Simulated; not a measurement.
We consider rock-salt TiC, described by PBE (PAW).

Settings: plane-wave cutoff 520 eV, 26×26×26 k mesh, Fermi–Dirac smearing of 0.0555 eV (set automatically), no spin polarisation, scalar-relativistic PAW data made under PBE.

Computed at the level's own relaxed cell.

Hill averages of the elastic tensor: K = 250.7 GPa, G = 179.0 GPa. Volume 10.167 Å³/atom, mean atomic mass 29.939 u.

Problem. Work out the density, the sound velocities of a polycrystal and the elastic Debye temperature, and Pugh's ratio at this level.

Solution. ρ = 1.66054 × 29.939/10.167 = 4.890 g/cm³. v_l = √[(K + 4G/3)/ρ] = 10.004 km/s and v_t = √(G/ρ) = 6.050 km/s. The mean follows from 3/v_m³ = 1/v_l³ + 2/v_t³: v_m = 6.688 km/s. Θ_D = (ħ/k_B) v_m (6π²/V)^(1/3) = 76.38 K Å s/km × 6.688 × 1.7992 Å⁻¹ = 919 K, counting all atoms of the cell. K/G = 1.40, to be set beside Pugh's rough bound of 1.75 between brittle and ductile metals.
